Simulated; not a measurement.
Program: an electronic-structure code.

input.yaml

```yaml
crystal:
  periodic: [false, false, false]
  atoms:
    - { symbol: H, position_ang: [0.279374, -0.49051, -0.501285] }
    - { symbol: C, position_ang: [0.692311, -1.063938, -1.38925] }
    - { symbol: O, position_ang: [1.820919, -0.91032, -1.802846] }
    - { symbol: Si, position_ang: [-0.807015, 1.27405, 1.636634] }
    - { symbol: H, position_ang: [-0.036202, -1.790493, -1.858687] }
    - { symbol: H, position_ang: [0.645412, 0.987876, 1.931166] }
    - { symbol: H, position_ang: [-0.966733, 1.986849, 0.315205] }
    - { symbol: H, position_ang: [-1.628066, 0.006587, 1.668963] }
magnetization:
  spin_polarized: true
  initial_magnetization: 1
basis:
  gaussian: { orbitals: cc-pVDZ }
hamiltonian:
  xc: pbe
neb:
  order_check: false
  images: 4
  f_tol: 0.05
  max_iterations: 8
  climbing: false
  final_atoms:
    - { symbol: H, position_ang: [-0.03471452, -0.14516362, 0.40119293] }
    - { symbol: C, position_ang: [1.06274232, -1.45652301, -1.81711897] }
    - { symbol: O, position_ang: [2.07657313, -1.34291249, -2.42994191] }
    - { symbol: Si, position_ang: [-0.63718917, 0.89892364, 1.31043355] }
    - { symbol: H, position_ang: [0.04974469, -1.70080158, -2.3027713] }
    - { symbol: H, position_ang: [0.40624712, 1.38115871, 2.28474819] }
    - { symbol: H, position_ang: [-1.12703064, 2.06118911, 0.48448583] }
    - { symbol: H, position_ang: [-1.79637294, 0.30423023, 2.06887168] }
  initial_path:
    images:
      - { positions_ang: [[0.279374, -0.49051, -0.501285], [0.692311, -1.063938, -1.38925], [1.820919, -0.91032, -1.802846], [-0.807015, 1.27405, 1.636634], [-0.036202, -1.790493, -1.858687], [0.645412, 0.987876, 1.931166], [-0.966733, 1.986849, 0.315205], [-1.628066, 0.006587, 1.668963]] }
      - { positions_ang: [[0.25122649, -0.47119743, -0.35628743], [0.69076337, -1.07700339, -1.3428502], [1.78020345, -0.84581602, -1.78919685], [-0.68825916, 1.08203675, 1.41001984], [-0.07467539, -1.7084309, -1.8421604], [0.61746326, 1.02600798, 1.9550598], [-0.95262129, 1.96340131, 0.29515877], [-1.62410074, 0.03110271, 1.67015648]] }
      - { positions_ang: [[0.22307899, -0.45188487, -0.21128986], [0.68921574, -1.09006879, -1.29645041], [1.7394879, -0.78131204, -1.77554771], [-0.56950331, 0.89002351, 1.18340568], [-0.11314879, -1.6263688, -1.8256338], [0.58951452, 1.06413995, 1.9789536], [-0.93850959, 1.93995361, 0.27511254], [-1.62013547, 0.05561843, 1.67134996]] }
      - { positions_ang: [[0.16026128, -0.38281559, -0.03079428], [0.763302, -1.16858579, -1.3820242], [1.79061873, -0.86783054, -1.90096689], [-0.53553814, 0.81499823, 1.11816559], [-0.09595945, -1.60843051, -1.91445066], [0.54168155, 1.14279649, 2.04967003], [-0.97056911, 1.95482163, 0.3089687], [-1.65379686, 0.11514707, 1.7513317]] }
      - { positions_ang: [[0.06277338, -0.26398961, 0.18519933], [0.91302216, -1.3125544, -1.59957159], [1.93359593, -1.10537151, -2.1654544], [-0.58636366, 0.85696094, 1.21429957], [-0.02310738, -1.65461605, -2.10861098], [0.47396434, 1.2619776, 2.16720911], [-1.04879988, 2.00800537, 0.39672727], [-1.7250849, 0.20968865, 1.91010169]] }
      - { positions_ang: [[-0.03471452, -0.14516362, 0.40119293], [1.06274232, -1.45652301, -1.81711897], [2.07657313, -1.34291249, -2.42994191], [-0.63718917, 0.89892364, 1.31043355], [0.04974469, -1.70080158, -2.3027713], [0.40624712, 1.38115871, 2.28474819], [-1.12703064, 2.06118911, 0.48448583], [-1.79637294, 0.30423023, 2.06887168]] }
  spring: -5.0
```

Command:

```bash
$ dft run input.yaml --threads 2 --pin off --max-ram 3072MiB --backend cpu --events-out ev --progress --plain --runs-dir out
```

Q: What does the program answer?

A: The program refused the input.

```
Error: invalid value for `neb.spring`: must be finite and > 0; got -5 eV/Å²
```

Time and hardware: the PBE/cc-pVDZ path search behind this (8 atoms in its input) lasted 0.03 s of wall time on 2 threads of Intel Xeon Platinum 8488C (Sapphire Rapids). The host was shared, so the time is rough. The program was a development build.
